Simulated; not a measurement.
Consider the substitution at a C–O bond: `C#CCOC=O` + `COCO` → `COCOC=O` + `C#CCO`.

Program: an electronic-structure code. Geometries: PBE0-D4/def2-TZVP. ΔE: electronic, gas phase. CBS: MP2 limit from def2 TZ/QZ plus the TZ coupled-cluster correction, frozen cores. This one scheme is used for every species. Functionals use def2-TZVPP. B3LYP here is the variant with VWN-RPA as its local correlation; programs differ in this. One conformer a species, not always the lowest.

`C#CCOC=O`:

```xyz
10

C     2.208    0.830   -0.040
C     1.020    0.779    0.112
C    -0.418    0.735    0.300
O    -1.064   -0.090   -0.680
C    -1.135   -1.391   -0.386
O    -0.732   -1.910    0.611
H     3.264    0.866   -0.173
H    -0.656    0.366    1.300
H    -0.851    1.728    0.168
H    -1.637   -1.914   -1.213
```

`COCO`:

Z-matrix (Å, degrees):
```
C
O 1 1.410
H 1 1.090 2 107.2
H 1 1.098 2 110.9 3 118.9
H 1 1.094 2 111.6 3 -119.7
C 2 1.391 1 113.3 3 -179.1
O 6 1.398 2 113.5 1 -67.9
H 6 1.095 2 105.4 1 169.5
H 6 1.097 2 111.0 1 50.4
H 7 0.962 6 108.0 2 -64.4
```

`COCOC=O`:

Cartesian coordinates in Å:
```
C -1.139 -1.432 0.616
O 0.009 -0.815 1.163
C 0.730 -0.087 0.263
O -0.014 1.105 -0.067
C 0.572 1.922 -0.934
O 1.641 1.749 -1.444
H -0.873 -2.051 -0.249
H -1.883 -0.691 0.313
H -1.559 -2.066 1.395
H 1.671 0.205 0.731
H 0.922 -0.631 -0.670
H -0.077 2.792 -1.117
```

`C#CCO`:

```xyz
8

C     0.588    1.654   -0.649
C     0.099    0.695   -0.119
C    -0.453   -0.495    0.518
O    -0.326   -1.660   -0.266
H     1.010    2.510   -1.122
H     0.017   -0.620    1.503
H    -1.524   -0.356    0.689
H     0.589   -1.728   -0.554
```

```csv
level,ΔE (kcal/mol)
PBE-D4,2.3
B3LYP-D4,2.2
PBE0,1.8
B3LYP,1.8
MP2/def2-TZVPP,2.6
HF/def2-QZVPP,1.0
MP2/CBS(def2),2.6
CCSD/CBS(def2),2.1
```

Question: What does CCSD(T)/CBS give? (Estimate.)

Answer: The calculation gave: +2.3 kcal/mol. The listed levels differ from it by 0.0, -0.1, -0.5, -0.5, 0.3, -1.3, 0.3, -0.2 kcal/mol.

Largest T1 diagnostic among the species: 0.015.

In def2-TZVPP, CCSD(T) changes the Hartree–Fock value by +1.3 kcal/mol (the triples alone add +0.2 kcal/mol) and MP2 changes it by +1.6 kcal/mol.

CCSD(T)/CBS has its own doubt, a few kJ/mol and more with outer-core shells, so smaller differences from it don't rank the levels.

Wall times of runs on species here (8 to 12 atoms): PBE-D4/def2-TZVPP single point (4 runs), 1.1 to 2.9 s each on 2 to 4 threads; B3LYP-D4/def2-TZVPP single point (4 runs), 1.5 to 6 s each on 2 to 4 threads; MP2/def2-QZVPP single point (2 runs), 5 to 35 s each on 2 to 4 threads, plus one NVIDIA H100 GPU for one of the runs; PBE0-D4/def2-TZVP vibrational analysis (2 runs), 42 s to 3.2 min each on 4 threads. They ran on AMD EPYC 7R13 or Arm Neoverse V1 (where recorded). Some hosts and some GPUs were shared with other jobs. The program was a development build.
